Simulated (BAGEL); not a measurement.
# B3LYP/cc-pVDZ (density fitting with cc-pvqz-jkfit) run of Si2H6O (disiloxane)

Aim: the energy change on altering one bond length of Si2H6O (disiloxane) at B3LYP/cc-pVDZ (density fitting with cc-pvqz-jkfit), from 2 runs. 

The calculation is run with BAGEL 1.2.2.

4 further runs of the same task are left out: 1 that didn't finish, 3 set aside as unsound or not needed.

**1. The molecule**

Si2H6O has 9 atoms, charge 0, and is taken as a singlet. As SMILES, `[SiH3]O[SiH3]`. The coordinates come from a PBE0-D4/def2-TZVP relaxation.

Bond lengths: Si1–O2 1.634 Å, O2–Si3 1.634 Å, Si1–H4 1.487 Å, Si1–H5 1.483 Å, Si1–H6 1.487 Å, Si3–H7 1.483 Å, Si3–H8 1.486 Å, Si3–H9 1.487 Å. Some angles: Si1–O2–Si3 147.2°, O2–Si1–H4 110.2°, O2–Si1–H5 108.3°, O2–Si1–H6 110.2°, O2–Si3–H7 108.3°, O2–Si3–H8 110.2°, O2–Si3–H9 110.2°, H4–Si1–H5 109.6°, H4–Si1–H6 109.0°, H5–Si1–H6 109.6°.

**2. A single-point energy at B3LYP/cc-pVDZ (density fitting with cc-pvqz-jkfit)**

input.json reads:

```json
{ "bagel": [

{
  "title": "molecule",
  "basis": "cc-pvdz.json",
  "df_basis": "cc-pvqz-jkfit",
  "angstrom": true,
  "geometry": [
    { "atom": "Si", "xyz": [      -0.710290,       1.052660,      -0.919520 ] },
    { "atom": "O", "xyz": [       0.425550,       0.090990,      -0.245380 ] },
    { "atom": "Si", "xyz": [       0.775570,      -1.038810,       0.881750 ] },
    { "atom": "H", "xyz": [      -1.787270,       0.226580,      -1.525660 ] },
    { "atom": "H", "xyz": [      -0.060640,       1.872420,      -1.970220 ] },
    { "atom": "H", "xyz": [      -1.306170,       1.942760,       0.111330 ] },
    { "atom": "H", "xyz": [       2.224270,      -1.343130,       0.800010 ] },
    { "atom": "H", "xyz": [      -0.009310,      -2.275600,       0.628780 ] },
    { "atom": "H", "xyz": [       0.448290,      -0.527870,       2.238910 ] }
  ]
},

{
  "title": "ks",
  "xc_func": "b3lyp"
},

{
  "title": "print",
  "file": "orbitals.molden",
  "orbitals": true
}

]}
```

The basis set cc-pVDZ is read from a file made from the Basis Set Exchange's data (not shown).

The run is started by

```bash
$ BAGEL_NUM_THREADS=1 BAGEL input.json > input.out
```

What it wrote:

```text
* using 1 threads per process

  ===============================================================
  ===============================================================

  *** Geometry ***

  { "atom" : "Si", "xyz" : [     -1.342254,      1.989239,     -1.737641 ] },
  { "atom" : "O", "xyz" : [      0.804173,      0.171946,     -0.463701 ] },
  { "atom" : "Si", "xyz" : [      1.465615,     -1.963066,      1.666266 ] },
  { "atom" : "H", "xyz" : [     -3.377451,      0.428174,     -2.883080 ] },
  { "atom" : "H", "xyz" : [     -0.114593,      3.538361,     -3.723176 ] },
  { "atom" : "H", "xyz" : [     -2.468304,      3.671284,      0.210383 ] },
  { "atom" : "H", "xyz" : [      4.203261,     -2.538148,      1.511800 ] },
  { "atom" : "H", "xyz" : [     -0.017593,     -4.300261,      1.188222 ] },
  { "atom" : "H", "xyz" : [      0.847145,     -0.997530,      4.230927 ] },

  Number of auxiliary basis functions:      708

  Since a DF basis is specified, we compute 2- and 3-index integrals:
    o Being stored without compression. Storage requirement is 0.036 GB

  Number of basis functions:       80
  Number of electrons      :       42

    * METHOD: MOLECULE                             0.50

  *** Kohn-Sham DFT ***

    * Removing 14379 points whose weight is below 1.00e-10
    * Grid points: 119775

  === Nuclear Repulsion ===
   159.4190289147

       - DIIS with orbital gradients will be used.

  === KS iteration (b3lyp / cc-pvdz.json) ===
      0       -627.31383671          0.18755093           0.43
      1       -634.31653098          0.08181039           0.46
      2       -615.60264283          0.20639731           0.44
      3       -635.37531889          0.16573726           0.44
      4       -637.52924834          0.16557192           0.44
      5       -636.25644719          0.16672510           0.43
      6       -637.88464776          0.16076698           0.43
      7       -634.92807733          0.08235750           0.42
      8       -653.16084859          0.08804064           0.42
      9       -653.13860152          0.09007584           0.42
     10       -650.57171582          0.11186785           0.42
     11       -656.27133445          0.05057477           0.44
     12       -657.74848131          0.01676235           0.43
     13       -657.90044021          0.00283888           0.42
     14       -657.90440116          0.00040007           0.44
     15       -657.90449730          0.00016939           0.42
     16       -657.90451535          0.00001005           0.45
     17       -657.90451542          0.00000235           0.44
     18       -657.90451542          0.00000024           0.43
     19       -657.90451542          0.00000008           0.42
     20       -657.90451542          0.00000003           0.42
     21       -657.90451542          0.00000001           0.44
     22       -657.90451542          0.00000000           0.43
    * SCF iteration converged.

    * Permanent dipole moment:
           (    0.118186,     0.024968,    -0.068481) a.u.

    * METHOD: KS                                  10.52

    * METHOD: PRINT                                0.01

  ===============================================================
```

Run time: 11 s. Hardware: 1 thread of Arm Neoverse V2, shared host; peak memory 0.46 GiB.

**3. The distorted shape**

input.json reads:

```json
{ "bagel": [

{
  "title": "molecule",
  "basis": "cc-pvdz.json",
  "df_basis": "cc-pvqz-jkfit",
  "angstrom": true,
  "geometry": [
    { "atom": "Si", "xyz": [   -0.880661,    1.196907,   -1.020638 ] },
    { "atom": "O", "xyz": [    0.425550,    0.090990,   -0.245380 ] },
    { "atom": "Si", "xyz": [    0.775570,   -1.038810,    0.881750 ] },
    { "atom": "H", "xyz": [   -1.957641,    0.370827,   -1.626778 ] },
    { "atom": "H", "xyz": [   -0.231011,    2.016667,   -2.071338 ] },
    { "atom": "H", "xyz": [   -1.476541,    2.087007,    0.010212 ] },
    { "atom": "H", "xyz": [    2.224270,   -1.343130,    0.800010 ] },
    { "atom": "H", "xyz": [   -0.009310,   -2.275600,    0.628780 ] },
    { "atom": "H", "xyz": [    0.448290,   -0.527870,    2.238910 ] }
  ]
},
{
  "title": "ks",
  "xc_func": "b3lyp"
},
{
  "title": "print",
  "file": "orbitals.molden",
  "orbitals": true
}

]}
```

The basis set cc-pVDZ is read from a file made from the Basis Set Exchange's data (not shown).

The run is started by

```bash
$ BAGEL_NUM_THREADS=1 BAGEL input.json > input.out
```

What it wrote:

```text
* using 1 threads per process

  ===============================================================
  ===============================================================

  *** Geometry ***

  { "atom" : "Si", "xyz" : [     -1.664208,      2.261826,     -1.928726 ] },
  { "atom" : "O", "xyz" : [      0.804173,      0.171946,     -0.463701 ] },
  { "atom" : "Si", "xyz" : [      1.465615,     -1.963066,      1.666266 ] },
  { "atom" : "H", "xyz" : [     -3.699405,      0.700761,     -3.074165 ] },
  { "atom" : "H", "xyz" : [     -0.436548,      3.810948,     -3.914262 ] },
  { "atom" : "H", "xyz" : [     -2.790258,      3.943872,      0.019298 ] },
  { "atom" : "H", "xyz" : [      4.203261,     -2.538148,      1.511800 ] },
  { "atom" : "H", "xyz" : [     -0.017593,     -4.300261,      1.188222 ] },
  { "atom" : "H", "xyz" : [      0.847145,     -0.997530,      4.230927 ] },

  Number of auxiliary basis functions:      708

  Since a DF basis is specified, we compute 2- and 3-index integrals:
    o Being stored without compression. Storage requirement is 0.036 GB

  Number of basis functions:       80
  Number of electrons      :       42

    * METHOD: MOLECULE                             0.50

  *** Kohn-Sham DFT ***

    * Removing 13989 points whose weight is below 1.00e-10
    * Grid points: 120165

  === Nuclear Repulsion ===
   151.3241390514

       - DIIS with orbital gradients will be used.

  === KS iteration (b3lyp / cc-pvdz.json) ===
      0       -633.77837000          0.14056187           0.44
      1       -634.62925461          0.08492016           0.44
      2       -616.27713497          0.19211374           0.43
      3       -639.46861845          0.11697956           0.43
      4       -649.86502013          0.11086467           0.43
      5       -647.37123296          0.10466014           0.43
      6       -647.95778577          0.10231638           0.46
      7       -633.24472463          0.09334718           0.43
      8       -644.07796057          0.07456124           0.43
      9       -656.74801971          0.04268495           0.43
     10       -657.66524663          0.01937800           0.42
     11       -657.57898081          0.02088306           0.42
     12       -657.61832707          0.01964273           0.42
     13       -657.85306488          0.00730248           0.41
     14       -657.89008873          0.00051954           0.42
     15       -657.89027806          0.00007971           0.45
     16       -657.89028262          0.00001292           0.44
     17       -657.89028274          0.00000395           0.43
     18       -657.89028274          0.00000099           0.43
     19       -657.89028275          0.00000031           0.43
     20       -657.89028275          0.00000008           0.44
     21       -657.89028275          0.00000001           0.43
     22       -657.89028275          0.00000001           0.42
    * SCF iteration converged.

    * Permanent dipole moment:
           (    0.461114,    -0.339097,     0.216226) a.u.

    * METHOD: KS                                  10.50

    * METHOD: PRINT                                0.01

  ===============================================================
```

It took 11 s on 1 thread of Arm Neoverse V2, shared host; peak memory 0.47 GiB.

**4. What came out**

Level: B3LYP/cc-pVDZ (density fitting with cc-pvqz-jkfit).

```
                                                          quantity          value
                                         first shape: total energy  -657.90452 Eh
                                        first shape: dipole moment         0.35 D
                                          first shape: HOMO energy       -8.31 eV
                                          first shape: LUMO energy        0.05 eV
                                        first shape: HOMO–LUMO gap        8.36 eV
                                     distorted shape: total energy  -657.89028 Eh
                                    distorted shape: dipole moment         1.56 D
                                      distorted shape: HOMO energy       -7.90 eV
                                      distorted shape: LUMO energy       -0.57 eV
                                    distorted shape: HOMO–LUMO gap        7.33 eV
energy change with the Si1–O2 bond stretched from 1.634 to 1.879 Å       0.387 eV
```

With the Si1–O2 bond stretched from 1.634 to 1.879 Å the energy rises by 0.39 eV (8.9 kcal/mol). The first shape isn't relaxed at this level, so the change isn't measured from a minimum.
